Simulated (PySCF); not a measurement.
Choosing a molecule for a target property.

Species are written as SMILES; each is one conformer at its optimised geometry, gas phase, non-relativistic unless stated; the electronic structure was computed with PySCF and density fitting.

The conformers computed, where there is a choice (atom-mapped SMILES and torsion angles):
- `[CH3:1][c:2]1[cH:3][cH:4][c:5]([CH2:6][NH2:7])[cH:8][cH:9]1`: C4–C5–C6–N7 -88°, H–N7–C6–C5 -57°, H–N7–C6–C5 58°
- `[CH3:1][C@@H:2]([OH:3])[c:4]1[cH:5][cH:6][cH:7][cH:8][cH:9]1`: C1–C2–C4–C5 34°, H–O3–C2–C1 65°
- `[CH3:1][O:2][c:3]1[cH:4][cH:5][c:6]([CH3:7])[cH:8][cH:9]1`: C1–O2–C3–C4 180°

The conformers of `[H]/N=C\[C@H]1C=CC[SiH2]1` aren't listed.

(1) Wanted: HOMO–LUMO gap above 9.3 eV (CAM-B3LYP/def2-SVPD) and vertical ionisation energy above 8.8 eV (ΔSCF CAM-B3LYP/def2-SVPD), at PBE0-D3(BJ)/def2-SVP geometries. Which candidate meets both?
A. `c1cc(ccc1)[C@@H](C)O`
B. `Cc1ccc(CN)cc1`
C. `[H]/N=C\[C@H]1C=CC[SiH2]1`
D. `[O-][NH3+]`

(2) Wanted: static isotropic polarisability below 98 au (CAM-B3LYP/def2-SVPD) and dipole moment below 1.6 D (CAM-B3LYP/def2-SVPD), at PBE0-D3(BJ)/def2-SVP geometries. Which candidate meets both?
A. 4-methylanisole (`COc1ccc(C)cc1`)
B. 1-phenylethanol (`C[C@@H](O)c1ccccc1`)
C. 4-methylbenzylamine (`Cc1ccc(CN)cc1`)
D. NH3O (`[NH3+][O-]`)

## Answers

(1) C. Computed values:
```csv
species,HOMO–LUMO gap,vertical ionisation energy
[O-][NH3+],8.35 eV,9.32 eV
Cc1ccc(CN)cc1,8.63 eV,8.53 eV
c1cc(ccc1)[C@@H](C)O,9.00 eV,9.00 eV
[H]/N=C\[C@H]1C=CC[SiH2]1,9.69 eV,9.56 eV
```

(2) B. Computed values:
```
                             species  static isotropic polarisability  dipole moment
                   NH3O ([NH3+][O-])                          20.2 au         5.35 D
1-phenylethanol (C[C@@H](O)c1ccccc1)                          96.6 au         1.49 D
     4-methylanisole (COc1ccc(C)cc1)                          99.5 au         1.18 D
 4-methylbenzylamine (Cc1ccc(CN)cc1)                         103.1 au         1.74 D
```

Timing: 5 timed runs behind this (TDDFT CAM-B3LYP/def2-SVPD; inputs of 5 to 20 atoms) took 3.7 s to 7.4 min of wall time each (median 4.6 min), on one thread of AMD EPYC 7B13 or Arm Neoverse N1 (where recorded). Some hosts were shared with other jobs, which can slow a run.
